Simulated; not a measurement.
Input file:

```yaml
crystal:
  periodic: [false, false, false]
  atoms:
    - {symbol: N, position_ang: [0.000000, 0.000000, -1.338000]}
    - {symbol: N, position_ang: [0.000000, 0.000000, -0.201300]}
    - {symbol: Si, position_ang: [0.000000, 0.000000, 1.539300]}
basis:
  gaussian: {orbitals: def2-SVP}
correlation: {active_space: {ras: {orbitals: [7, 0, 32], electrons: 14, max_holes: 2, max_particles: 2}, fixed_orbitals: true}}
```

```sh
$ dft run in.yaml --threads 1 --pin off --events-out ev --progress --plain --max-ram 2393MiB
```

The program prints:

```
450 factors; integrals over basis functions are off by at most 1.5e-3 eV
mean field evaluation 1: about -10815.9859 eV, gradient 1.9e1 eV
mean field evaluation 2: about -10815.9889 eV, gradient 1.9e1 eV
mean field evaluation 4: about -10817.4565 eV, gradient 3.1e0 eV
mean field evaluation 8: about -10817.5255 eV, gradient 2.4e-1 eV
mean field evaluation 16: about -10817.5259 eV, gradient 1.4e-2 eV
mean field -10817.52592981 eV, -397.5367455382 hartree, gradient 9.4e-7 eV, S^2 0.000000; 3 other end points of the search recorded, 0 dependent functions left out
reference -10817.52592981 eV, -397.5367455382 hartree; 14, 14 occupied and 32, 32 virtual orbitals, 450 factors
state -10827.38606137 eV, -397.8990986894 hartree
Total energy: -10827.38606137 eV, -397.8990986894 hartree
```

Ran on 1 thread of Intel Xeon 6975P-C, shared host: 0.96 s wall, 0.15 GiB peak host memory.
